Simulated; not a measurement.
This script for a ladder of basis sets of CH5NSi, SMILES C[Si]N with the Python package of the program (0.2.0) holds a mistake.

Script `run_basis.py`:
```python
# -*- coding: utf-8 -*-
import dft as az

geometry_ang = [
    ('C', (-0.6484, 0.8265, -0.595)),
    ('Si', (0.9328, 0.3814, 0.0929)),
    ('N', (0.7699, -1.0407, 0.9957)),
    ('H', (-1.0242, 0.1033, -1.2666)),
    ('H', (-0.6125, 1.7824, -1.2144)),
    ('H', (-1.4329, 1.0675, 0.1819)),
    ('H', (1.7416, -1.416, 1.2663)),
    ('H', (0.3658, -1.7614, 0.4835)),
]
molecule = az.Crystal.molecule()
for symbol, xyz in geometry_ang:
    molecule = molecule.atom(symbol, xyz)

job = molecule.calculation().correlation('mp2')

energies = {}
for basis in ['cc-pVDZ', 'cc-pVTZ']:
    data = job.basis(gaussian=basis).run(nproc=4, threads=1).report
    size = data['n_frozen'] + data['n_occupied'][0] + data['n_virtual'][0]
    energies[basis] = (data['reference_energy_ev'] / 27.211386246, data['free_energy_ev'] / 27.211386246)
    print(f'{basis:14s} {size:4d} orbitals  reference {energies[basis][0]:14.6f} Ha  total {energies[basis][1]:14.6f} Ha')

small, large = (energies[b][1] - energies[b][0] for b in ('cc-pVDZ', 'cc-pVTZ'))
limit = (3 ** 3 * large - 2 ** 3 * small) / (3 ** 3 - 2 ** 3)
print(f'correlation energy: {small:.6f} and {large:.6f} Ha, extrapolated {limit:.6f} Ha')
print(f'share caught by the larger set: {100 * large / limit:.1f} %')
```

Running `python run_basis.py` prints:
```text
Traceback (most recent call last):
  File "run_basis.py", line 22, in <module>
    data = job.basis(gaussian=basis).run(nproc=4, threads=1).report
           ~~~~~~~~~~~~~~~~~~~~~~~~~~~~~^^^^^^^^^^^^^^^^^^^^
TypeError: Calculation.run() got an unexpected keyword argument 'nproc'
```

Find the fault and give the corrected script.

The fault: run() has no such keyword. Mended:

```diff
--- before
+++ after
@@ -21,3 +21,3 @@
 for basis in ['cc-pVDZ', 'cc-pVTZ']:
-    data = job.basis(gaussian=basis).run(nproc=4, threads=1).report
+    data = job.basis(gaussian=basis).run(threads=1).report
     size = data['n_frozen'] + data['n_occupied'][0] + data['n_virtual'][0]
```

The mended script runs so:

`python run_basis.py` gives:
```text
cc-pVDZ          71 orbitals  reference    -384.121740 Ha  total    -384.526851 Ha
cc-pVTZ         164 orbitals  reference    -384.173598 Ha  total    -384.675679 Ha
correlation energy: -0.405110 and -0.502081 Ha, extrapolated -0.542911 Ha
share caught by the larger set: 92.5 %
```

Notes:
- The drop along the ladder measures the basis error, and is no property of the molecule.
- The geometry is a force-field or estimated start, not a minimum of this method, and the last set is no limit. Much of the fall in a total is atomic energy, which cancels in bond and reaction energies.
- Inner cores stay frozen, so this is valence correlation.
- For Al to Cl the sets with a tight d function, cc-pV(X+d)Z, are usual.
- An extrapolation from small basis sets is rough.
- The whole script took 7 s on 1 thread of Arm Neoverse N1, on a shared host, peak memory 0.31 GiB.
